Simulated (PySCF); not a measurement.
**Shieldings and the share of exact exchange**

Molecule: SMILES CNC(C)=S, C3H7NS.

Geometry:
| atom | x (Å) | y (Å) | z (Å) |
| --- | --- | --- | --- |
| C1 | 1.846 | -0.162 | -0.093 |
| N2 | 0.439 | 0.128 | -0.062 |
| C3 | -0.488 | -0.555 | 0.634 |
| C4 | -1.883 | -0.007 | 0.482 |
| S5 | -0.165 | -1.868 | 1.586 |
| H6 | 2.436 | 0.681 | 0.301 |
| H7 | 2.015 | -1.045 | 0.539 |
| H8 | 2.184 | -0.382 | -1.119 |
| H9 | 0.113 | 0.916 | -0.611 |
| H10 | -2.598 | -0.657 | 0.995 |
| H11 | -2.160 | 0.069 | -0.582 |
| H12 | -1.944 | 1.004 | 0.919 |

GIAO shieldings (ppm, equivalent atoms averaged) in PySCF on the PBE0-D3(BJ)/def2-SVP geometry, basis pcSseg-2, gas phase, non-relativistic:

```tsv
functional	exact exchange (%)	σ(C4)	σ(C1)	σ(N2)	σ(S5)
BLYP	0	140.0	142.0	95.0	142.4
BP86	0	144.3	146.2	98.9	165.5
PBE	0	144.7	146.6	99.1	170.3
PBE0	25	149.5	151.9	106.0	189.3
mPW1PW91	25	148.9	151.1	105.1	183.0
BHandHLYP	50	149.8	152.7	109.9	192.3
HF	100	158.2	161.6	125.2	281.1
```

(1) Fit each shielding as a line in the percentage of exact exchange.

(2) What does the line predict for B3LYP (20 %), and what does the run give?

Answers

(1) σ(C4) = 143.7 + 0.15 x (rms 1.8 ppm); σ(C1) = 145.6 + 0.16 x (rms 1.8 ppm); σ(N2) = 97.9 + 0.27 x (rms 1.5 ppm); σ(S5) = 156.4 + 1.15 x (rms 12.3 ppm). The functionals also differ in their semilocal parts, which the line can't hold; Hartree–Fock has no correlation at all.

(2) σ(C4): 146.7 predicted, 144.3 computed; σ(C1): 148.8 predicted, 146.7 computed; σ(N2): 103.3 predicted, 100.9 computed; σ(S5): 179.4 predicted, 157.5 computed ppm.

Run times: 8 timed runs behind this (inputs of 12 atoms) took 25 to 62 s of wall time each (median 46 s), on one thread (processor not recorded). Among them: HF/pcSseg-2 NMR shielding, 25 s; BHandHLYP/pcSseg-2 NMR shielding, 35 s; PBE0/pcSseg-2 NMR shielding, 44 s; B3LYP/pcSseg-2 NMR shielding, 47 s; BLYP/pcSseg-2 NMR shielding, 61 s; BP86/pcSseg-2 NMR shielding, 62 s. Each time covers all that its run computed.
